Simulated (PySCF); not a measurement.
# C2H7P (dimethylphosphine): levels of theory compared

We compute a comparison of 6 runs (M06-L/6-311+G**, PBE/6-311+G**, PBE0/6-311+G**, r2SCAN/6-311+G**, revPBE/6-311+G**, CCSD(T)/6-311+G**) of C2H7P (dimethylphosphine). The job is set up through a Python script.

Program for the calculation: PySCF 2.14.0.

### 1 The structure to begin with

C2H7P has 10 atoms, charge 0, and is taken as a singlet. As SMILES, `CPC`. The coordinates come from a GFN2-xTB relaxation.

Bond lengths: C1–P2 1.853 Å, P2–C3 1.853 Å, C1–H4 1.089 Å, C1–H5 1.088 Å, C1–H6 1.089 Å, P2–H7 1.403 Å, C3–H8 1.089 Å, C3–H9 1.088 Å, C3–H10 1.089 Å. Some angles: C1–P2–C3 98.4°, C1–P2–H7 95.3°, C3–P2–H7 95.3°, P2–C1–H4 111.5°, P2–C1–H5 109.1°, P2–C1–H6 108.8°, P2–C3–H8 108.8°, P2–C3–H9 109.0°, P2–C3–H10 111.5°, H4–C1–H5 109.6°.

### 2 A single-point energy at M06-L/6-311+G(d,p) (run 1)

Input file calc.py:

```python
from pyscf import gto, dft

mol = gto.Mole()
mol.atom = '''
C     -1.763398     1.058795    -1.704136
P      1.244838     1.658556    -0.015874
C      1.213696    -1.138825     2.089999
H     -1.889329    -0.890307    -2.350630
H     -1.894035     2.329560    -3.315071
H     -3.330850     1.459284    -0.431632
H      2.787441     0.555031    -1.868221
H     -0.195322    -0.846805     3.561907
H      3.056122    -1.326852     2.982517
H      0.770838    -2.858438     1.051122
'''
mol.charge = 0
mol.max_memory = 1860
mol.verbose = 3
mol.unit = 'bohr'
mol.basis = '6-311+g**'
mol.build()

calc0 = dft.RKS(mol)
calc0.xc = 'm06-l'
calc0.grids.level = 5
calc0.conv_tol = 1e-10
calc0.kernel()
if not calc0.converged:
    calc0 = calc0.newton().run(calc0.mo_coeff, calc0.mo_occ)

energy = calc0.e_tot
print('E = %.10f Eh' % energy)
```

Started as:

```sh
$ OMP_NUM_THREADS=1 python calc.py
```

Log:

```text
converged SCF energy = -421.787884127423
E = -421.7878841274 Eh
```

Wall time 56 s (1 thread of Arm Neoverse V2, shared host); peak memory 0.69 GiB.

### 3 A single-point energy at PBE/6-311+G(d,p) (run 2)

Input file input.xyz:

```xyz
10

C     -0.933150     0.560290    -0.901790
P      0.658740     0.877670    -0.008400
C      0.642260    -0.602640     1.105980
H     -0.999790    -0.471130    -1.243900
H     -1.002280     1.232750    -1.754260
H     -1.762610     0.772220    -0.228410
H      1.475050     0.293710    -0.988620
H     -0.103360    -0.448110     1.884880
H      1.617230    -0.702140     1.578280
H      0.407910    -1.512620     0.556230
```

Input file run.py:

```python
from pyscf import gto, dft

system = gto.M(
    atom='input.xyz',
    max_memory=1860,
    verbose=3,
    spin=0,
    basis='6-311+g**',
    charge=0,
)

calc0 = dft.RKS(system)
calc0.xc = 'pbe'
calc0.conv_tol = 1e-10
calc0.grids.level = 5
calc0.kernel()
if not calc0.converged:
    calc0 = calc0.newton().run(calc0.mo_coeff, calc0.mo_occ)

energy = calc0.e_tot
print('E(%s) = %.9f' % ('PBE', energy))
```

Started as:

```sh
$ OMP_NUM_THREADS=1 python run.py
```

Log:

```text
converged SCF energy = -421.522045640443
E(PBE) = -421.522045640
```

Wall time 23 s (1 thread of Arm Neoverse V2, shared host); peak memory 0.62 GiB.

Runs 3 to 4 aren't shown in full; the table further down has their settings and results.

### 4 The energy at revPBE/6-311+G(d,p) (run 5)

Input file mol.xyz:

```xyz
10

C     -0.933150     0.560290    -0.901790
P      0.658740     0.877670    -0.008400
C      0.642260    -0.602640     1.105980
H     -0.999790    -0.471130    -1.243900
H     -1.002280     1.232750    -1.754260
H     -1.762610     0.772220    -0.228410
H      1.475050     0.293710    -0.988620
H     -0.103360    -0.448110     1.884880
H      1.617230    -0.702140     1.578280
H      0.407910    -1.512620     0.556230
```

Input file run.py:

```python
# dimethylphosphine
from pyscf import gto, dft

mol = gto.M(
    atom='mol.xyz',
    basis='6-311+g**',
    verbose=3,
    max_memory=1860,
)

mf = dft.RKS(mol)
mf.xc = 'revpbe'
mf.conv_tol = 1e-10
mf.grids.level = 5
mf.kernel()
if not mf.converged:
    mf = mf.newton().run(mf.mo_coeff, mf.mo_occ)

e_final = mf.e_tot
print('E(%s) = %.9f' % ('REVPBE', e_final))
```

Started as:

```sh
$ OMP_NUM_THREADS=1 python run.py
```

Log:

```text
converged SCF energy = -421.712855337384
E(REVPBE) = -421.712855337
```

Wall time 23 s (1 thread of Arm Neoverse V2, shared host); peak memory 0.62 GiB.

### 5 A single-point energy at CCSD(T)/6-311+G(d,p) (run 6)

Input file run.py:

```python
# dimethylphosphine
from pyscf import gto, cc

system = gto.M(
    atom=[
    ('C', (-0.933150, 0.560290, -0.901790)),
    ('P', (0.658740, 0.877670, -0.008400)),
    ('C', (0.642260, -0.602640, 1.105980)),
    ('H', (-0.999790, -0.471130, -1.243900)),
    ('H', (-1.002280, 1.232750, -1.754260)),
    ('H', (-1.762610, 0.772220, -0.228410)),
    ('H', (1.475050, 0.293710, -0.988620)),
    ('H', (-0.103360, -0.448110, 1.884880)),
    ('H', (1.617230, -0.702140, 1.578280)),
    ('H', (0.407910, -1.512620, 0.556230)),
],
    charge=0,
    max_memory=1860,
    verbose=4,
    basis='6-311+g**',
    spin=0,
)

mf = system.RHF()
mf.conv_tol = 1e-10
mf.kernel()
if not mf.converged:
    mf = mf.newton().run(mf.mo_coeff, mf.mo_occ)

mycc = cc.CCSD(mf, frozen=7)
mycc.kernel()
e_t = mycc.ccsd_t()
e_tot = mycc.e_tot + e_t
print(f'total energy: {e_tot:.8f} hartree')
```

Started as:

```sh
$ OMP_NUM_THREADS=1 python run.py
```

Log:

```text
PySCF version 2.14.0

[... 62 lines left out ...]
converged SCF energy = -420.572709274427
[... 1 line left out ...]
******** <class 'pyscf.cc.ccsd.CCSD'> ********
CC2 = 0
CCSD nocc = 10, nmo = 109
frozen orbitals 7
max_cycle = 50
direct = 0
conv_tol = 1e-07
conv_tol_normt = 1e-05
diis_space = 6
diis_start_cycle = 0
diis_start_energy_diff = 1e+09
Init t2, MP2 energy = -421.012020723702  E_corr(MP2) -0.439311449275515
Init E_corr(CCSD) = -0.439311449276736
cycle = 1  E_corr(CCSD) = -0.473102935810913  dE = -0.0337914865  norm(t1,t2) = 0.0517757
cycle = 2  E_corr(CCSD) = -0.484511709418966  dE = -0.0114087736  norm(t1,t2) = 0.0165376
cycle = 3  E_corr(CCSD) = -0.488332541837278  dE = -0.00382083242  norm(t1,t2) = 0.00667043
cycle = 4  E_corr(CCSD) = -0.488878990547558  dE = -0.00054644871  norm(t1,t2) = 0.00158706
cycle = 5  E_corr(CCSD) = -0.488772142662923  dE = 0.000106847885  norm(t1,t2) = 0.00060403
cycle = 6  E_corr(CCSD) = -0.488760588134393  dE = 1.15545285e-05  norm(t1,t2) = 0.000166351
cycle = 7  E_corr(CCSD) = -0.488768821097335  dE = -8.23296294e-06  norm(t1,t2) = 6.23131e-05
cycle = 8  E_corr(CCSD) = -0.488768874523013  dE = -5.34256783e-08  norm(t1,t2) = 1.74154e-05
cycle = 9  E_corr(CCSD) = -0.488767924173806  dE = 9.50349208e-07  norm(t1,t2) = 6.47462e-06
cycle = 10  E_corr(CCSD) = -0.488767839199488  dE = 8.49743174e-08  norm(t1,t2) = 2.1801e-06
CCSD converged
E(CCSD) = -421.0614771136262  E_corr = -0.4887678391994881
CCSD(T) correction = -0.0154421272657859
total energy: -421.07691924 hartree
```

Wall time 69 s (1 thread of Arm Neoverse V2, shared host); peak memory 0.97 GiB.

### 6 Overview of the runs

| run | level | integration grid | frozen core orbitals | energy (Eh) | dipole moment (D) of the reference | HOMO energy (eV) | LUMO energy (eV) | wall time |
| --- | --- | --- | --- | --- | --- | --- | --- | --- |
| 1 | M06-L/6-311+G** | 5 | – | -421.787884 | 1.18 | -5.82 | -0.08 | 56 s |
| 2 | PBE/6-311+G** | 5 | – | -421.522046 | 1.35 | -5.65 | -0.57 | 23 s |
| 3 | PBE0/6-311+G** | 5 | – | -421.570391 | 1.35 | -6.79 | 0.05 | 22 s |
| 4 | r2SCAN/6-311+G** | 5 | – | -421.721426 | 1.39 | -5.86 | 0.05 | 52 s |
| 5 | revPBE/6-311+G** | 5 | – | -421.712855 | 1.35 | -5.62 | -0.57 | 23 s |
| 6 | CCSD(T)/6-311+G** | – | 7 | -421.076919 | 1.30 | -9.45 | 1.62 | 69 s |

### 7 Summary of results

| quantity | value |
| --- | --- |
| run 6: total energy | -421.07692 Eh |
| run 6: dipole moment (Hartree–Fock density) | 1.30 D |
| run 6: HOMO energy (Hartree–Fock orbitals) | -9.45 eV |
| run 6: LUMO energy (Hartree–Fock orbitals) | 1.62 eV |
| run 6: HOMO–LUMO gap (Hartree–Fock orbitals) | 11.07 eV |
| run 6: correlation energy (7 core orbitals frozen) | -504.2 mEh |
| run 6: (T) correction | -15.44 mEh |
| run 6: T1 diagnostic | 0.009 |

In words: Over runs 1, 2, 3, 4, 5 the dipole moment (its size) runs from 1.18 D (M06-L/6-311+G**) to 1.39 D (r2SCAN/6-311+G**). Over runs 1, 2, 3, 4, 5 the HOMO–LUMO gap runs from 5.05 eV (revPBE/6-311+G**) to 6.84 eV (PBE0/6-311+G**). Totals of different functionals can't be ranked against each other. All runs together took 4.1 min, the longest 69 s.
